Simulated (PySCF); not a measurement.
**Cl, SMILES `[Cl]` (charge 0, multiplicity 2)**

All values below come from BP86-D3(BJ)/def2-TZVP in PySCF 2.14.0.

```
Item                                                            Result
-----------------------------  ---------------------------------------
highest occupied spin orbital                                 -8.17 eV
dipole moment                                                   0.00 D
total energy                                              -460.1912 Ha
cost                           about 1.7 core-seconds (a rough figure)
```

Bond lengths (Å): .
Charge 0, spin multiplicity 2.
